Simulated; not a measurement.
`CCCF` → ethane + `[CH]F`  (formal loss of a carbene)

Computed with an electronic-structure code on PBE0-D4/def2-TZVP structures; ΔE is electronic, products minus reactants. CCSD(T)/CBS is the MP2 limit (def2-TZVPP, def2-QZVPP) plus CCSD(T) − MP2 in def2-TZVPP, frozen cores. This one scheme is used for every species. DFT in def2-TZVPP. B3LYP here is the variant with VWN-RPA as its local correlation; programs differ in this. HSE06 is defined as in plane-wave codes. One conformer a species, not always the lowest.

| level | ΔE (kcal/mol) | difference from CCSD(T)/CBS |
| --- | --- | --- |
| LDA (SPW92) | 105.7 | 15.9 |
| B3LYP-D4 | 88.9 | -0.9 |
| HSE06-D4 | 95.0 | 5.2 |
| ωB97M-V | 89.1 | -0.7 |
| PBE | 91.3 | 1.5 |
| revPBE | 85.2 | -4.6 |
| r2SCAN | 93.9 | 4.1 |
| B3LYP | 86.6 | -3.2 |
| r2SCAN0 | 95.2 | 5.4 |
| BHLYP | 89.0 | -0.8 |
| CAM-B3LYP | 90.1 | 0.3 |
| LC-ωPBE | 94.2 | 4.4 |
| RPA@PBE/def2-TZVPP | 82.1 | -7.7 |
| CCSD/def2-SVP | 89.1 | -0.7 |
| CCSD(T)/def2-SVP | 89.1 | -0.7 |
| HF/CBS(def2) | 79.2 | -10.6 |
| CCSD(T)/CBS | 89.8 | 0 |

(1) What do rigid-rotor, harmonic-oscillator terms from PBE0-D4/def2-TZVP frequencies (298.15 K, 1 bar) make of the CCSD(T)/CBS value? (Estimate.)

Largest T1 diagnostic among the species: 0.018.

Answers

(1) The calculation gave: ΔZPE = -6.0 kcal/mol, ΔH = +85.2 kcal/mol, ΔS = 156 J/(mol·K), ΔG = +74.0 kcal/mol.

From PBE to PBE0 (25 % exact exchange), in def2-TZVPP and without D4, ΔE moves by +2.5 kcal/mol. The D4 term adds +2.3 kcal/mol with B3LYP and +1.2 kcal/mol with PBE0; it sums over pairs of atoms, weighted by their polarisabilities, and B3LYP, whose exchange is more repulsive, gets the larger term. In def2-TZVPP, CCSD(T) changes the Hartree–Fock value by +8.9 kcal/mol (the triples alone add +0.5 kcal/mol) and MP2 changes it by +15.4 kcal/mol.

CCSD(T)/CBS has its own doubt, a few kJ/mol and more with outer-core shells, so smaller differences from it don't rank the levels.

Wall times of runs on species here (3 to 11 atoms): CCSD(T)/def2-SVP single point (3 runs), 0.46 to 1.9 s each on 2 to 4 threads; B3LYP-D4/def2-TZVPP single point (3 runs), 0.76 to 2.3 s each on 2 to 4 threads; B97M-V/def2-TZVPP single point (3 runs), 1.6 to 4 s each on 2 to 4 threads; CCSD(T)/def2-TZVPP single point (3 runs), 1.8 to 36 s each on 2 to 4 threads; MP2/def2-QZVPP single point, 13 s on 4 threads; CCSD(T)/def2-QZVPP single point (2 runs), 8.5 s to 4.8 min each on 2 threads. The processor was Intel Xeon Platinum 8175M (where recorded). Some hosts were shared with other jobs. The program was a development build.
